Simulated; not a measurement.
For C (P6₃/mmc, No. 194, 12 atoms in the cell; start mp-606949), PBEsol (PAW) gives:

| Quantity | Value |
|---|---|
| lattice constant a | 2.459 Å |
| c axis length | 22.525 Å |

Task: What does r²SCAN-D4 (PAW) give for the same quantities?

Result: 
- lattice constant a: 2.453 Å (drops by 0.2 %)
- lattice parameter c: 20.624 Å (decreases by 8.4 %)

Changes are worked out from the printed values.

Unless a cell is named, each level is at its own relaxed cell (PBEsol 9.83, r²SCAN-D4 8.96 Å³/atom).

Caveats: the relaxation could not lower the start's symmetry, so the cell can be a saddle point above a distorted one (PBEsol, r²SCAN-D4). The program's density-functional and Hartree–Fock values are scalar-relativistic unless marked +SOC, with PAW data made under PBE.

A start named mp-… is a Materials Project structure, which need not be a measured phase.
